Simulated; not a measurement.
# One shape, several levels: singlet [SiH3]+

Aim: a comparison of 6 runs (BHLYP/3-21G, r2SCAN/3-21G, wB97X/3-21G, B2PLYP/6-31G*, CCSDT/3-21G, CCSD/6-31G*) of singlet [SiH3]+. 

Program for the calculation: unnamed code.

61 further runs of the same task are left out: 61 set aside as unsound or not needed.

### Step 1. Starting point

The species is [SiH3]+ (4 atoms), meant as a singlet with charge +1. As SMILES of the parent species, `[SiH3]`. The shape is that of a GFN2-xTB optimisation. That shape belongs to the parent species and isn't relaxed for this state.

Bond lengths: Si1–H2 1.449 Å, Si1–H3 1.449 Å, Si1–H4 1.448 Å. Angles: H2–Si1–H3 115.4°, H2–Si1–H4 115.4°, H3–Si1–H4 115.3°.

### Step 2. The energy at BHLYP/3-21G (run 1)

The input, job.yaml:

```yaml
crystal:
  periodic: [false, false, false]
  atoms:
    - {symbol: Si, position_ang: [0.206560, -0.018900, -0.115090]}
    - {symbol: H, position_ang: [0.587110, 0.661780, 1.105640]}
    - {symbol: H, position_ang: [-0.194960, -1.401590, 0.043390]}
    - {symbol: H, position_ang: [-0.598710, 0.758710, -1.033940]}
basis:
  gaussian: {orbitals: 3-21G.json}
accuracy: high
total_charge: 1
hamiltonian: {xc: {name: BHLYP}}
```

The basis set 3-21G is read from a file made from the Basis Set Exchange's data (not shown).

Command:

```console
$ dft run job.yaml --threads 1 --pin off --max-ram 2610MiB --events-out events.jsonl --progress --plain --runs-dir runs
```

Standard output:

```text
Warning: RAYON_NUM_THREADS=1 ignored (pool sized by the plan → 1); use --threads N
Functional definition: BHLYP
  name "BHLYP"
  parameter a = 0.5
  exchange = (1 - a)*b88_x + a*exact_x
  correlation = lyp_c
377 factors; integrals over basis functions are off by at most 2.9e-9 eV
mean field evaluation 1: about -7873.9214 eV, gradient 5.1e0 eV
mean field evaluation 2: about -7874.0254 eV, gradient 4.6e-1 eV
mean field evaluation 4: about -7874.0151 eV, gradient 9.2e-2 eV
mean field evaluation 8: about -7874.0151 eV, gradient 2.4e-4 eV
mean field -7874.01512072 eV, -289.3647184873 hartree, gradient 1.8e-8 eV, S^2 0.000000; 0 other end points of the search recorded, 0 dependent functions left out
reference -7874.01514019 eV, -289.3647192030 hartree; 8, 8 occupied and 11, 11 virtual orbitals, 377 factors
Total energy: -7874.01514019 eV, -289.3647192030 hartree
```

It took 0.5 s on 1 thread of Arm Neoverse V2, shared host.

### Step 3. The energy at r2SCAN/3-21G (run 2)

The input, run.yaml:

```yaml
basis:
  gaussian:
    orbitals: 3-21G.json
crystal:
  periodic: [false, false, false]
  atoms:
    - {symbol: Si, position_ang: [0.206560, -0.018900, -0.115090]}
    - {symbol: H, position_ang: [0.587110, 0.661780, 1.105640]}
    - {symbol: H, position_ang: [-0.194960, -1.401590, 0.043390]}
    - {symbol: H, position_ang: [-0.598710, 0.758710, -1.033940]}
total_charge: 1
hamiltonian:
  xc: {name: r2SCAN}
accuracy: high
```

The basis set 3-21G is read from a file made from the Basis Set Exchange's data (not shown).

Command:

```console
$ dft run run.yaml --threads 1 --pin off --max-ram 2610MiB --events-out events.jsonl --progress --plain --runs-dir runs
```

Standard output:

```text
Warning: RAYON_NUM_THREADS=1 ignored (pool sized by the plan → 1); use --threads N
Functional definition: r2SCAN
  name "r2SCAN"
  parameter k0 = 0.174
  parameter k1 = 0.065
  parameter a1 = 4.9479
  exchange = r2scan_x(k0 = k0, k1 = k1, a1 = a1)
  correlation = r2scan_c
377 factors; integrals over basis functions are off by at most 2.9e-9 eV
mean field evaluation 1: about -7872.2014 eV, gradient 7.8e0 eV
mean field evaluation 2: about -7872.4589 eV, gradient 2.2e0 eV
mean field evaluation 4: about -7872.4865 eV, gradient 7.4e-2 eV
mean field evaluation 8: about -7872.4650 eV, gradient 6.8e-4 eV
mean field -7872.46501264 eV, -289.3077530659 hartree, gradient 3.6e-8 eV, S^2 0.000000; 0 other end points of the search recorded, 0 dependent functions left out
reference -7872.46501316 eV, -289.3077530852 hartree; 8, 8 occupied and 11, 11 virtual orbitals, 377 factors
Total energy: -7872.46501316 eV, -289.3077530852 hartree
```

Run time: 1.3 s. Hardware: 1 thread of Arm Neoverse V2, shared host; peak memory 0.11 GiB.

Run 3 isn't shown in full; the table further down has it.

### Step 4. A single-point energy at B2PLYP/6-31G(d) (spherical functions) (run 4)

The input, molecule.yaml:

```yaml
crystal:
  periodic: [false, false, false]
  atoms:
    - {symbol: Si, position_ang: [0.206560, -0.018900, -0.115090]}
    - {symbol: H, position_ang: [0.587110, 0.661780, 1.105640]}
    - {symbol: H, position_ang: [-0.194960, -1.401590, 0.043390]}
    - {symbol: H, position_ang: [-0.598710, 0.758710, -1.033940]}
basis:
  gaussian: {orbitals: 6-31G_st_-spherical.json}
total_charge: 1
hamiltonian: {xc: {name: B2PLYP}}
accuracy: high
correlation: {frozen_orbitals: {H: 0, Si: 5}}
```

The basis set 6-31G* is read from a file made from the Basis Set Exchange's data (not shown).

Command:

```console
$ dft run molecule.yaml --threads 1 --pin off --max-ram 2610MiB --events-out events.jsonl --progress --plain --runs-dir runs
```

Standard output:

```text
Warning: RAYON_NUM_THREADS=1 ignored (pool sized by the plan → 1); use --threads N
Functional definition: B2PLYP
  name "B2PLYP"
  parameter a = 0.53
  parameter c = 0.27
[... 1 set-up line as earlier in the session ...]
  correlation = (1 - c)*lyp_c + c*(mp2_os + mp2_ss)
451 factors; integrals over basis functions are off by at most 3.5e-9 eV
mean field evaluation 1: about -7911.1335 eV, gradient 6.9e0 eV
mean field evaluation 2: about -7911.1325 eV, gradient 6.9e0 eV
mean field evaluation 4: about -7911.3083 eV, gradient 1.5e-1 eV
mean field evaluation 8: about -7911.3082 eV, gradient 1.1e-4 eV
mean field -7911.30821331 eV, -290.7352143617 hartree, gradient 6.0e-8 eV, S^2 0.000000; 0 other end points of the search recorded, 0 dependent functions left out
5 core orbitals not correlated: weight in the atoms' cores, before any rotation towards them, 1.000 or more for the frozen orbitals, at most 0.000 for the correlated occupied ones
reference -7911.30823218 eV, -290.7352150554 hartree; 3, 3 occupied and 16, 16 virtual orbitals, 451 factors
second order -2.18071792 eV of doubles, -0.00000000 eV of singles
Total energy: -7911.89702602 eV, -290.7568528298 hartree
```

Wall time 0.95 s (1 thread of Arm Neoverse V2, shared host).

Run 5 isn't shown in full; the table further down has it.

### Step 5. A single-point energy at CCSD/6-31G(d) (spherical functions) (run 6)

The input, input.yaml:

```yaml
crystal:
  periodic: [false, false, false]
  atoms:
    - {symbol: Si, position_ang: [0.206560, -0.018900, -0.115090]}
    - {symbol: H, position_ang: [0.587110, 0.661780, 1.105640]}
    - {symbol: H, position_ang: [-0.194960, -1.401590, 0.043390]}
    - {symbol: H, position_ang: [-0.598710, 0.758710, -1.033940]}
basis:
  gaussian:
    orbitals: 6-31G_st_-spherical.json
correlation:
  method: ccsd
  frozen_orbitals: {H: 0, Si: 5}
accuracy: high
scf:
  omitted_lower_state_checks: [cluster_reference, increment]
total_charge: 1
```

The basis set 6-31G* is read from a file made from the Basis Set Exchange's data (not shown).

Command:

```console
$ dft run input.yaml --threads 1 --pin off --max-ram 2610MiB --events-out events.jsonl --progress --plain --runs-dir runs
```

Standard output:

```text
Warning: RAYON_NUM_THREADS=1 ignored (pool sized by the plan → 1); use --threads N
Functional definition: HF
  name "HF"
  exchange = exact_x
  correlation = 0
these checks for a lower state are left out or cut short: cluster_reference, increment
451 factors; integrals over basis functions are off by at most 3.5e-9 eV
mean field evaluation 1: about -7899.4814 eV, gradient 8.2e0 eV
mean field evaluation 2: about -7899.4864 eV, gradient 8.2e0 eV
mean field evaluation 4: about -7899.7941 eV, gradient 2.3e-1 eV
mean field evaluation 8: about -7899.7944 eV, gradient 1.2e-5 eV
mean field -7899.79437741 eV, -290.3120886970 hartree, gradient 2.3e-8 eV, S^2 0.000000; 0 other end points of the search recorded, 0 dependent functions left out
5 core orbitals not correlated: weight in the atoms' cores, before any rotation towards them, 1.000 or more for the frozen orbitals, at most 0.000 for the correlated occupied ones
reference -7899.79437741 eV, -290.3120886970 hartree; 3, 3 occupied and 16, 16 virtual orbitals, 451 factors
second order -1.71225270 eV of doubles, -0.00000000 eV of singles
cycle   1  -2.10314367 eV  change   -3.9e-1 eV  update   4.9e-2
cycle   2  -2.27516799 eV  change   -1.7e-1 eV  update   1.9e-2
cycle   3  -2.27685402 eV  change   -1.7e-3 eV  update   3.7e-3
cycle   4  -2.27742833 eV  change   -5.7e-4 eV  update   7.0e-4
cycle   5  -2.27736078 eV  change    6.8e-5 eV  update   2.3e-4
cycle   6  -2.27729281 eV  change    6.8e-5 eV  update   5.3e-5
cycle   7  -2.27731927 eV  change   -2.6e-5 eV  update   1.3e-5
cycle   8  -2.27731754 eV  change    1.7e-6 eV  update   3.0e-6
cycle   9  -2.27731690 eV  change    6.4e-7 eV  update   6.5e-7
cycle  10  -2.27731720 eV  change   -3.0e-7 eV  update   1.5e-7
cycle  11  -2.27731722 eV  change   -2.2e-8 eV  update   4.4e-8
cycle  12  -2.27731720 eV  change    1.8e-8 eV  update   2.1e-8
cycle  13  -2.27731719 eV  change    1.5e-8 eV  update   1.3e-8
cycle  14  -2.27731728 eV  change   -9.1e-8 eV  update   5.9e-8
cycle  15  -2.27731733 eV  change   -5.1e-8 eV  update   2.1e-8
cycle  16  -2.27731733 eV  change   -3.1e-9 eV  update   4.7e-9
cycle  17  -2.27731733 eV  change    2.6e-9 eV  update   1.8e-9
cycle  18  -2.27731733 eV  change   2.5e-10 eV  update  6.2e-10
Total energy: -7902.07169475 eV, -290.3957785654 hartree
Checks for a lower state left out: cluster_reference, increment
```

Wall time 0.18 s (1 thread of Arm Neoverse V2, shared host).

### Step 6. All runs side by side

| run | level | frozen core orbitals | energy (Eh) | wall time |
| --- | --- | --- | --- | --- |
| 1 | BHLYP/3-21G | – | -289.364719 | 0.5 s |
| 2 | r2SCAN/3-21G | – | -289.307753 | 1.3 s |
| 3 | wB97X/3-21G | – | -289.351994 | 2.1 s |
| 4 | B2PLYP/6-31G* (spherical functions) | 5 | -290.756853 | 0.95 s |
| 5 | CCSDT/3-21G | 5 | -288.851015 | 0.16 s |
| 6 | CCSD/6-31G* (spherical functions) | 5 | -290.395779 | 0.18 s |

### Step 7. Summary of results

```
                                          quantity          value
                               run 6: total energy  -290.39578 Eh
run 6: correlation energy (5 core orbitals frozen)      -83.7 mEh
                              run 6: T1 diagnostic          0.012
```

In words: Totals of different functionals can't be ranked against each other. All runs together took 5.2 s, the longest 2.1 s.
